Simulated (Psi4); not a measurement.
# UCCSD(T)/cc-pVDZ (Cholesky decomposition, cholesky tolerance 1e-05, sweep point 7) run of SiH (SMILES [SiH])

What is the vertical doublet–quartet gap of SiH at UCCSD(T)/cc-pVDZ (Cholesky decomposition, cholesky tolerance 1e-05, sweep point 7)? The job is set up through a Python script.

Program for the calculation: Psi4 1.11.

2 further runs of the same task are left out: 2 set aside as unsound or not needed.

### Step 1. The molecule

SiH has 2 atoms, charge 0, and is taken as a doublet. SMILES: `[SiH]`. Geometry: relaxed at GFN2-xTB.

Bond lengths: Si1–H2 1.517 Å.

### Step 2. The energy at UCCSD(T)/cc-pVDZ (Cholesky decomposition, cholesky tolerance 1e-05, sweep point 7)

The input, job.py:

```python
import psi4

psi4.set_memory(1600000000)
psi4.set_num_threads(1)
psi4.core.set_output_file('run.log', False)

geom = psi4.geometry("""
0 2
Si     0.00000000     0.00000000     0.00000000
H      0.00000000     0.00000000     2.86588305
units bohr
symmetry c1
""")

options = {'basis': 'cc-pVDZ', 'reference': 'uhf', 'puream': True, 'scf_type': 'cd', 'num_frozen_docc': 5, 'cholesky_tolerance': 1e-05, 'maxiter': 150}
psi4.set_options(options)

energy_value = psi4.energy('ccsd(t)', molecule=geom)
print(f'total energy {energy_value:.8f} hartree = {energy_value * 27.211386:.5f} eV')
```

Run with:

```bash
$ python job.py
```

run.log:

```text
[...]
  Running in c1 symmetry.
[...]
  Nuclear repulsion =    4.885056283088733
[...]
  Multiplicity = 2
[...]
  Nalpha       = 8
  Nbeta        = 7
[...]
    Number of basis functions: 23
[...]
   @UHF iter   1:  -289.42159079156323   -5.92743e-01   3.21169e-03 DIIS/ADIIS
[...]
   @UHF iter  11:  -289.42916877936506   -3.12639e-12   8.77964e-09 DIIS
[...]
   @S^2 Observed:                7.660821997E-01
[...]
    Orbital Energies [Eh]
    ---------------------
    Alpha Occupied:
       1A    -68.808618     2A     -6.153858     3A     -4.262980
       4A     -4.254448     5A     -4.251812     6A     -0.658076
       7A     -0.386076     8A     -0.294466
    Alpha Virtual:
       9A      0.004423    10A      0.175114    11A      0.365579
      12A      0.445858    13A      0.448527    14A      0.480620
      15A      0.509504    16A      0.518323    17A      0.520029
      18A      0.533518    19A      0.631370    20A      0.991910
      21A      1.676864    22A      1.679562    23A      2.152895
[...]
  @UHF Final Energy:  -289.42916877936506
   => Energetics <=
    Nuclear Repulsion Energy =              4.8850562830887325
    One-Electron Energy =                -410.9005745285916191
    Two-Electron Energy =                 116.5863494661378752
    Total Energy =                       -289.4291687793649999
  UHF NO Occupations:
  HONO-2 :    6  A 1.9999169
  HONO-1 :    7  A 1.9920107
[...]
 Multipole Moments:
 ------------------------------------------------------------------------------------
     Multipole            Electronic (a.u.)      Nuclear  (a.u.)        Total (a.u.)
 ------------------------------------------------------------------------------------
 L = 1.  Multiply by 2.5417464519 to convert [e a0] to [Debye]
 Dipole X            :          0.0000000            0.0000000            0.0000000
 Dipole Y            :          0.0000000            0.0000000            0.0000000
 Dipole Z            :         -1.2579801            1.3711443            0.1131642
 Magnitude           :                                                    0.1131642
[...]
      * MP2 total energy                      = -289.493987135627435
[...]
      * CCSD total energy                     = -289.518342503126803
[...]
      * CCSD(T) total energy                     = -289.519999704717804
```

The script printed:

```text
total energy -289.51999970 hartree = -7878.24047 eV
```

Run time: 5.4 s. Hardware: 1 thread of Intel Xeon Platinum 8488C (Sapphire Rapids), shared host; peak memory 0.32 GiB.

### Step 3. The quartet

The input, calc.py:

```python
import psi4

psi4.set_memory(1600000000)
psi4.set_num_threads(1)
psi4.core.set_output_file('output.dat', False)

mol = psi4.geometry("""
0 4
Si     0.00000000     0.00000000     0.00000000
H      0.00000000     0.00000000     2.86588305
units bohr
symmetry c1
""")

options = {'basis': 'cc-pVDZ', 'reference': 'uhf', 'puream': True, 'scf_type': 'cd', 'num_frozen_docc': 5, 'cholesky_tolerance': 1e-05, 'maxiter': 150}
psi4.set_options(options)

e, wfn = psi4.energy("ccsd(t)", return_wfn=True)
print(f'total energy {e:.8f} hartree = {e * 27.211386:.5f} eV')
```

Run with:

```bash
$ python calc.py
```

output.dat:

```text
[...]
  Running in c1 symmetry.
[...]
  Nuclear repulsion =    4.885056283088733
[...]
  Multiplicity = 4
[...]
  Nalpha       = 9
  Nbeta        = 6
[...]
    Number of basis functions: 23
[...]
   @UHF iter   1:  -289.38131638135479   -5.52469e-01   3.70605e-03 DIIS/ADIIS
[...]
   @UHF iter  11:  -289.39394583249430   -2.55795e-12   9.90200e-09 DIIS
[...]
   @S^2 Observed:                3.752504675E+00
[...]
    Orbital Energies [Eh]
    ---------------------
    Alpha Occupied:
       1A    -68.813627     2A     -6.164623     3A     -4.273250
       4A     -4.273250     5A     -4.266695     6A     -0.723021
       7A     -0.470178     8A     -0.319749     9A     -0.319749
    Alpha Virtual:
      10A      0.134977    11A      0.351615    12A      0.404232
      13A      0.429305    14A      0.429305    15A      0.475752
      16A      0.475754    17A      0.477798    18A      0.477799
      19A      0.589181    20A      0.945012    21A      1.633090
      22A      1.633090    23A      2.111264
[...]
  @UHF Final Energy:  -289.39394583249430
   => Energetics <=
    Nuclear Repulsion Energy =              4.8850562830887325
    One-Electron Energy =                -410.7232530738675678
    Two-Electron Energy =                 116.4442509582845560
    Total Energy =                       -289.3939458324942962
  UHF NO Occupations:
  HONO-2 :    7  A 1.0000000
  HONO-1 :    8  A 1.0000000
[...]
 Multipole Moments:
 ------------------------------------------------------------------------------------
     Multipole            Electronic (a.u.)      Nuclear  (a.u.)        Total (a.u.)
 ------------------------------------------------------------------------------------
 L = 1.  Multiply by 2.5417464519 to convert [e a0] to [Debye]
 Dipole X            :          0.0000000            0.0000000            0.0000000
 Dipole Y            :          0.0000000            0.0000000            0.0000000
 Dipole Z            :         -1.5025180            1.3711443           -0.1313737
 Magnitude           :                                                    0.1313737
[...]
      * MP2 total energy                      = -289.443819814331334
[...]
      * CCSD total energy                     = -289.461363501203323
[...]
      * CCSD(T) total energy                     = -289.462948143146036
```

Standard output:

```text
total energy -289.46294814 hartree = -7876.68801 eV
```

Run time: 5.7 s. Hardware: 1 thread of Intel Xeon Platinum 8488C (Sapphire Rapids), shared host; peak memory 0.33 GiB.

### Step 4. What came out

At UCCSD(T)/cc-pVDZ (Cholesky decomposition, cholesky tolerance 1e-05, sweep point 7), 5 core orbitals frozen:

| quantity | value |
| --- | --- |
| doublet: total energy | -289.52000 Eh |
| doublet: HOMO energy (Hartree–Fock orbitals) (highest over α and β) | -8.01 eV |
| doublet: LUMO energy (Hartree–Fock orbitals) (lowest over α and β) | 0.12 eV |
| doublet: correlation energy (5 core orbitals frozen) | -90.8 mEh |
| doublet: (T) correction | -1.66 mEh |
| doublet: ⟨S²⟩ of the reference determinant | 0.766 |
| doublet: T1 diagnostic | 0.023 |
| quartet: total energy | -289.46295 Eh |
| quartet: HOMO energy (Hartree–Fock orbitals) (highest over α and β) | -8.70 eV |
| quartet: LUMO energy (Hartree–Fock orbitals) (lowest over α and β) | -0.40 eV |
| quartet: correlation energy (5 core orbitals frozen) | -69.0 mEh |
| quartet: (T) correction | -1.58 mEh |
| quartet: ⟨S²⟩ of the reference determinant | 3.753 |
| quartet: T1 diagnostic | 0.040 |
| vertical energy of the quartet above the doublet | 1.552 eV |

What this shows: At this shape the quartet lies 1.55 eV (150 kJ/mol) above the doublet. The triples (doublet) make up 1.8 % of the correlation energy. The triples (quartet) make up 2.3 % of the correlation energy.
